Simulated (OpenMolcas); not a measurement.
# SiH3Cl (chlorosilane): a chain of runs, part 2 of 3

OpenMolcas 26.06. The steps go on from the part before.

**5. An energy scan at SC-NEVPT2(2,2)/ANO-RCC-VDZP (DKH2, pt2 variant SC-NEVPT2) (run 4)**

step4.inp reads:

```
>>> COPY $CurrDir/step2.RasOrb $Project.RasOrb
>>> ForEach K in (1, 2, 3, 4, 5, 6, 7, 8, 9)

&GATEWAY
 Coord=$CurrDir/point$K.xyz
 Basis=ANO-RCC-VDZP
 Group=NoSym

&SEWARD

&RASSCF
 FileOrb=$Project.RasOrb
 Spin=1
 Nactel=2 0 0
 Inactive=16
 Ras2=2
 OrbListing=Nothing
 OrbAppear=Compact

&CASPT2
 SC-NEVPT2
 Frozen=10
>>> EndDo
```

Launch:

```
export MOLCAS_MEM=1860
pymolcas step4.inp > step4.log
```

The log of the run:

```text
--- Start Module: gateway ---

                                              &GATEWAY

                       available to each process: 1.9 GB of memory, 1 thread

++    Symmetry information:
      ---------------------

                    Character Table for C1

                             E
                    a        1  x, y, xy, Rz, z, xz, Ry, yz, Rx, I
--

++    Basis set information:
      ----------------------

      Basis set label: SI.ANO-RCC...4S3P1D.

      Electronic valence basis set:
      ------------------
      Associated Effective Charge  14.000000 au
      Associated Actual Charge     14.000000 au
      Nuclear Model: Point charge

      Shell  nPrim  nBasis  Cartesian Spherical Contaminant
         s      17       4        X
         p      12       3        X
         d       5       1                 X

      Basis set label: CL.ANO-RCC...4S3P1D.

      Electronic valence basis set:
      ------------------
      Associated Effective Charge  17.000000 au
      Associated Actual Charge     17.000000 au
      Nuclear Model: Point charge

      Shell  nPrim  nBasis  Cartesian Spherical Contaminant
         s      17       4        X
         p      12       3        X
         d       5       1                 X

      Basis set label: H.ANO-RCC...2S1P.

      Electronic valence basis set:
      ------------------
      Associated Effective Charge   1.000000 au
      Associated Actual Charge      1.000000 au
      Nuclear Model: Point charge

      Shell  nPrim  nBasis  Cartesian Spherical Contaminant
         s       8       2        X
         p       4       1        X
--

++    Molecular structure info:
      -------------------------

                    ************************************************
                    **** Cartesian Coordinates / bohr, angstrom ****
                    ************************************************

     Center  Label                x              y              z                     x              y              z
        1      SI1             -0.369889      -0.060467       0.150983             -0.195737      -0.031998       0.079897
        2      CL2              3.315644      -1.065991       0.832797              1.754563      -0.564098       0.440697
        3      H3              -1.796941      -0.922753       2.039203             -0.950900      -0.488300       1.079100
        4      H4              -1.168677      -1.202429      -2.275425             -0.618437      -0.636298      -1.204103
        5      H5              -0.518800       2.730280       0.011522             -0.274537       1.444802       0.006097

                    ***************************************
                    *    InterNuclear Distances / bohr    *
                    ***************************************

               1 SI1           2 CL2           3 H3            4 H4            5 H5
    1 SI1      0.000000
    2 CL2      3.880605        0.000000
    3 H3       2.519005        5.254945        0.000000
    4 H4       2.798141        5.457910        4.369091        0.000000
    5 H5       2.798195        5.457941        4.369186        4.595505        0.000000

                    *******************************************
                    *    InterNuclear Distances / angstrom    *
                    *******************************************

               1 SI1           2 CL2           3 H3            4 H4            5 H5
    1 SI1      0.000000
    2 CL2      2.053528        0.000000
    3 H3       1.333000        2.780797        0.000000
    4 H4       1.480713        2.888202        2.312023        0.000000
    5 H5       1.480741        2.888218        2.312074        2.431836        0.000000

                    **************************************
                    *    Valence Bond Angles / degree    *
                    **************************************
                          Atom centers                 Phi
                      3 H3       1 SI1      4 H4       110.40
                      3 H3       1 SI1      5 H5       110.40
                      4 H4       1 SI1      5 H5       110.40
--

            Nuclear Potential Energy             87.03481289 au

--- Stop Module: gateway /rc=_RC_ALL_IS_WELL_ ---

--- Start Module: seward ---

                                              &SEWARD

                       available to each process: 1.9 GB of memory, 1 thread

               SEWARD will generate:
                  Multipole Moment integrals up to order  2
                  Kinetic Energy integrals
                  Nuclear Attraction integrals (point charge)
                  One-Electron Hamiltonian integrals
                  Velocity integrals
                  Relativistic Douglas-Kroll-Hess integrals:
                    - Parametrization         : EXP
                    - DKH order of Hamiltonian: 2
                    - DKH order of Properties : 0
                         - multipole moment operators
                         - electric potential operators
                         - contact operators
                  Orbital angular momentum around (  1.5475  -0.5815   0.5020 )
                  Velocity quadrupole around (  1.5475  -0.5815   0.5020 )
                  Atomic mean-field integrals
                  Two-Electron Repulsion integrals

                   Integrals are discarded if absolute value <: 1.00E-14
                   Integral cutoff threshold is set to       <: 1.00E-16

            Nuclear Potential Energy             87.03481289 au

      Basis set specifications :
      Symmetry species         a
      Basis functions           51

[... 93 lines left out ...]
                                         RASSCF iterations: Energy and convergence statistics
[... 22 lines left out ...]
      conf/sym  11     Coeff  Weight
[... 24 lines left out ...]
      Final state energy(ies):
[... 89 lines left out ...]
      Spin density orbitals for root   1 are written to the SPDORB.1 file
[... 92 lines left out ...]
      Reference energy:        -752.2690023776
[... 16 lines left out ...]
      Total energy:            -752.4993869176
[... 267 lines left out ...]
      Convergence after 11 iterations
[... 16 lines left out ...]
      Natural orbitals and occupation numbers for root  1
[... 23 lines left out ...]
::    RASSCF root number  1 Total energy:   -752.28022771
[... 97 lines left out ...]
 ###    WARNING: User changed nr of frozen orbitals.                         ###
[... 84 lines left out ...]
      Total energy:            -752.5102404129
[... 15 lines left out ...]
      Reference weight:           0.91003
[... 271 lines left out ...]
      Note: transformation to natural orbitals
[... 12 lines left out ...]
      *                                                    Final results                                                     *
[... 20 lines left out ...]
      Von Neumann Entropy (Root   1) =  0.10386
[... 142 lines left out ...]
      Imaginary shift                            0.00
[... 40 lines left out ...]
      Reference weight:           0.90952
[... 27 lines left out ...]
::    SC-NEVPT2 Root  1     Total energy:   -752.50525304
[... 260 lines left out ...]
      printout of CI-coefficients larger than  0.05 for root  1
[... 12 lines left out ...]
++    Final optimization conditions:
[... 46 lines left out ...]
      Dipole Moment (debye):
[... 131 lines left out ...]
 Compute H0 matrices for state    1
[... 29 lines left out ...]
  FINAL SC-NEVPT2 RESULT:
[... 191 lines left out ...]
      Nuclear repulsion energy =   84.22550007
[... 90 lines left out ...]
      energy=    -752.222001
[... 15 lines left out ...]
      RASSCF energy for state  1                   -752.22200070
[... 98 lines left out ...]
      Natural orbitals for root   1 are written to the RASORB.1 file
[... 91 lines left out ...]
  FINAL PC-NEVPT2 RESULT:
[... 15 lines left out ...]
      Reference energy:        -752.2220006993
[... 258 lines left out ...]
                                         RASSCF iterations: Energy and convergence statistics
[... 22 lines left out ...]
      conf/sym  11     Coeff  Weight
[... 24 lines left out ...]
      Final state energy(ies):
[... 89 lines left out ...]
      Spin density orbitals for root   1 are written to the SPDORB.1 file
[... 92 lines left out ...]
      Reference energy:        -752.1865219480
[... 16 lines left out ...]
      Total energy:            -752.4137438734
[... 265 lines left out ...]
      Convergence after 10 iterations
[... 16 lines left out ...]
      Natural orbitals and occupation numbers for root  1
[... 23 lines left out ...]
::    RASSCF root number  1 Total energy:   -752.16014470
[... 97 lines left out ...]
 ###    WARNING: User changed nr of frozen orbitals.                         ###
[... 84 lines left out ...]
      Total energy:            -752.3863929133
[... 15 lines left out ...]
      Reference weight:           0.90765
[... 271 lines left out ...]
      Note: transformation to natural orbitals
[... 12 lines left out ...]
      *                                                    Final results                                                     *
[... 20 lines left out ...]
      Von Neumann Entropy (Root   1) =  0.92280
[... 142 lines left out ...]
      Imaginary shift                            0.00
[... 40 lines left out ...]
      Reference weight:           0.90773
[... 27 lines left out ...]
::    SC-NEVPT2 Root  1     Total energy:   -752.37178711
[... 260 lines left out ...]
      printout of CI-coefficients larger than  0.05 for root  1
[... 12 lines left out ...]
++    Final optimization conditions:
[... 46 lines left out ...]
      Dipole Moment (debye):
[... 11 lines left out ...]
      LoProp population analysis for root number:  1
      -----------------------------------------------

++    LoProp analysis:
      ----------------

++    Static properties:
      ------------------

      LoProp Charges per center

                   SI1      CL2      H3       H4       H5
      Nuclear     14.0000  17.0000   1.0000   1.0000   1.0000
      Electronic -13.4610 -17.3132  -1.0013  -1.1123  -1.1122

      Total        0.5390  -0.3132  -0.0013  -0.1123  -0.1122
--

      Natural Bond Order analysis for root number:  1

++    Natural Bond Order analysis
      ---------------------------
      Based on LoProp computed density
      -------------------------------------------------------------------------------------
      Atom A       Atom B       Bond Order
      -------------------------------------------------------------------------------------
      NBO located      1.001 non-bonded electrons on atom SI1
      NBO located      1.000 non-bonded electrons on atom SI1
      NBO located      1.000 non-bonded electrons on atom SI1
      NBO located      0.999 non-bonded electrons on atom SI1
      NBO located      0.999 non-bonded electrons on atom SI1
      NBO located      1.013 non-bonded electrons on atom CL2
      NBO located      0.994 non-bonded electrons on atom CL2
      NBO located      0.999 non-bonded electrons on atom CL2
      NBO located      1.000 non-bonded electrons on atom CL2
      NBO located      1.000 non-bonded electrons on atom CL2
      NBO located      1.000 non-bonded electrons on atom CL2
      NBO located      1.000 non-bonded electrons on atom CL2
      The remaining    6.056 electrons are to be considered as diffuse
--

--

      Average orbitals are written to the RASORB file
      Natural orbitals for root   1 are written to the RASORB.1 file
      Spin density orbitals for root   1 are written to the SPDORB.1 file

--- Stop Module: rasscf /rc=_RC_ALL_IS_WELL_ ---

--- Start Module: caspt2 ---

                                              &CASPT2

                       available to each process: 1.9 GB of memory, 1 thread

 ###############################################################################
 ###    WARNING: User changed nr of frozen orbitals.                         ###
 ###############################################################################

++    Wave function specifications:
      -----------------------------

      Number of closed shell electrons          12
      Number of electrons in active shells       2
      Max number of holes in RAS1 space          0
      Max number of electrons in RAS3 space      0
      Number of inactive orbitals                6
      Number of active orbitals                  2
      Number of secondary orbitals              33
      Spin quantum number                      0.0
      State symmetry                             1
      Number of CSFs                             3
      Number of CASSCF root(s) available         1
      NEVPT2 state passed to geometry opt.       1
      A file JOBMIX will be created
      This is a CASSCF or RASSCF reference function
--

++    Orbital specifications:
      -----------------------

      Symmetry species                           1
                                                 a
      Frozen orbitals                           10
      Inactive orbitals                          6
      Active orbitals                            2
      Secondary orbitals                        33
      Deleted orbitals                           0
      Number of basis functions                 51
--

++    NEVPT2 specifications:
      ----------------------

      Type of calculation                        SS-NEVPT2
      Internal contraction for energies          partially and strongly contracted
                                                 (PC-NEVPT2 and SC-NEVPT2)
      Denominator threshold for SC-NEVPT2        1.00E-09
      Fock operator                              state-specific
      0th-order Hamiltonian                      DYALL
      IPEA shift                                 0.00
      Real shift                                 0.00
      Imaginary shift                            0.00
      The input orbitals will be transformed to quasi-canonical
--

--------------------------------------------------------------------------------
 Estimated memory requirements:
  POLY3 :                   250070
  RHS:                      266829
  SIGMA :                   276928
  PRPCTL:                        0
 Available workspace:    232489896

++ NEVPT2 computation for group   1

********************************************************************************
 Multi-State initialization phase begins for group   1
--------------------------------------------------------------------------------
********************************************************************************
 Compute H0 matrices for state    1
--------------------------------------------------------------------------------
--------------------------------------------------------------------------------
 H0 matrices have been computed.

********************************************************************************
  NEVPT2 EQUATION SOLUTION
--------------------------------------------------------------------------------

  Total nr of NEVPT2 parameters:
   Before reduction:       39330
   After  reduction:       36597

 Variance of |WF0>:       0.5395781010
-----------------------------------------------------------------------------------------------------------------------------

  FINAL PC-NEVPT2 RESULT:

      Reference energy:        -752.1425106829
      E2 (Non-variational):      -0.2249870146
      E2 (Variational):          -0.2249870146
      Total energy:            -752.3674976975
      Residual norm:              0.0000000000
      Reference weight:           0.90787

      Contributions to the PC-NEVPT2 correlation energy
      Active & Virtual Only:         -0.0000467949
      One Inactive Excited:          -0.0194325136
      Two Inactive Excited:          -0.2055077061

  FINAL SC-NEVPT2 RESULT:

      Reference energy:        -752.1425106829
      E2 (Non-variational):      -0.2249809820
      E2 (Variational):          -0.2249809820
      Total energy:            -752.3674916649
      Residual norm:              0.0000000000
      Reference weight:           0.90788

      Contributions to the SC-NEVPT2 correlation energy
      Active & Virtual only:         -0.0000468010
      One Inactive Excited:          -0.0194266177
      Two Inactive Excited:          -0.2055075633

   (Skip denominator check etc. with SC-NEVPT2 wavefunction)

   (Skipping property calculation,
    use PROP keyword to activate)
--

  Total SC-NEVPT2 energies:
::    SC-NEVPT2 Root  1     Total energy:   -752.36749166

  A NEW JOBIPH FILE NAMED 'JOBMIX' IS PREPARED.
********************************************************************************
--- Stop Module: caspt2 /rc=_RC_ALL_IS_WELL_ ---

>>> END FOREACH

.##################.
.# Happy landing! #.
.##################.

    Timing: Wall=23.73 User=20.04 System=3.61
```

It took 24 s on 1 thread of Intel Xeon 6975P-C (Granite Rapids), shared host; peak memory 0.41 GiB.

The scan, from its lowest point:

```
H3–Si1 (Å)  energy (kJ/mol)
     1.333             28.5
     1.481              0.0
     1.629             13.1
     1.851             68.0
     2.147            157.6
     2.517            253.3
     2.962            325.2
     3.554            363.5
     4.442            374.7
```

[end of part 2 of 3]
